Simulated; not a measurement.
in.yaml

```yaml
crystal:
  periodic: [false, false, false]
  atoms:
    - {symbol: Al, position_ang: [0.000000, 0.000000, 2.058500]}
    - {symbol: Ga, position_ang: [0.000000, 0.000000, -0.249900]}
    - {symbol: H, position_ang: [0.000000, 0.000000, -1.808600]}
basis:
  gaussian: {orbitals: cc-pVDZ}
magnetization: {spin_polarized: true, initial_magnetization: 3}
hamiltonian: {xc: {name: B2PLYP}}
correlation: {electrons: outside_noble_gas}
```

```sh
$ dft run in.yaml --threads 1 --pin off --events-out ev --progress --plain --max-ram 2393MiB
```

The program prints:

```
548 factors; integrals over basis functions are off by at most 1.0e-3 eV
mean field evaluation 1: about -58971.5062 eV, gradient 4.9e0 eV
mean field evaluation 2: about -58971.5077 eV, gradient 4.9e0 eV
mean field evaluation 4: about -58971.9382 eV, gradient 1.2e0 eV
mean field evaluation 8: about -58971.9774 eV, gradient 9.3e-2 eV
mean field evaluation 16: about -58971.9779 eV, gradient 5.5e-5 eV
mean field -58971.97792010 eV, -2167.1802159213 hartree, gradient 2.1e-6 eV, S^2 3.754870; 2 other end points of the search recorded, 0 dependent functions left out
19 core orbitals not correlated: weight in the atoms' cores, before any rotation towards them, 0.996 or more for the frozen orbitals, at most 0.002 for the correlated occupied ones
reference -58971.97804571 eV, -2167.1802205375 hartree; 5, 2 occupied and 26, 29 virtual orbitals, 548 factors
second order -3.10349708 eV of doubles, -0.00000000 eV of singles
Total energy: -58972.81598992 eV, -2167.2110144193 hartree
```

Ran on 1 thread of Arm Neoverse V1, shared host: 2.6 s wall, 0.13 GiB peak host memory.
